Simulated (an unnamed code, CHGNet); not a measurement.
For Se (R-3, No. 148), the machine-learned potential CHGNet 0.3.0 (trained on PBE and PBE+U data) gives:

```
Item                   Result
-------------------  --------
lattice parameter a  13.182 Å
c axis length         5.570 Å
```

**Question.** What does r²SCAN (PAW; the unnamed code) give for the same quantities?

**Answer.** 
- lattice constant a: 11.359 Å (falls by 14 %)
- lattice parameter c: 4.793 Å (shrinks by 14 %)

Changes are worked out from the printed values.

Unless a cell is named, each level is at its own relaxed cell (CHGNet 0.3.0 46.57, r²SCAN 29.76 Å³/atom).

Caveats: the cell comes from a level without a dispersion term, which matters for the spacing of layers, chains or molecules (r²SCAN); the cell moved over 20 % in volume from its start (CHGNet 0.3.0). The unnamed code's density-functional and Hartree–Fock values are scalar-relativistic unless marked +SOC, with PAW data made under PBE.
